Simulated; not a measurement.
PbCl2 (Pnma, No. 62) was calculated with LDA (PAW).

Settings: plane-wave cutoff 520 eV, 8×6×4 k mesh (along the axes of the cell as run), Fermi–Dirac smearing 0.01 eV, scalar-relativistic PAW data made under PBE.

Shape and atoms are relaxed at each volume.

Pressure at four volumes; x = ln(V/24.224 Å³). One pressure is withheld.

| V (Å³/atom) | x | P (GPa) |
|---|---|---|
| 23.255 | -0.0408 | ? |
| 23.740 | -0.0202 | 0.797 |
| 24.224 | 0.0000 | 0.001 |
| 25.193 | 0.0392 | -1.237 |

Question: Pass a parabola P(x) through the three rows shown, estimate the bulk modulus and its pressure derivative near zero pressure, and predict the withheld pressure.

Answer: Slopes between the rows: (0.001 − (0.797))/(0.0000 − (-0.0202)) = -39.41 and (-1.237 − (0.001))/(0.0392 − (0.0000)) = -31.58 GPa. Their difference over the span 0.0594 is c = 7.83/0.0594 = 131.8 GPa, so P(x) = 0.797 + (-39.41)(x − (-0.0202)) + 131.8 (x − (-0.0202))(x − (0.0000)). At the middle row B = −dP/dx = −[-39.41 + 131.8 × 0.0202] = 36.7 GPa, and B′ = dB/dP = 2c/B = 7.2. At x = -0.0408 the parabola gives 1.720 GPa; the run gives 1.739 GPa. The Birch–Murnaghan fit to the energies at all volumes has B0 = 36.7 GPa and B′ = 7.5.

Note: the volume lies 7 % below that of the published cell.

Spin–orbit coupling is not included; it can shift volumes and moduli of such heavy elements.
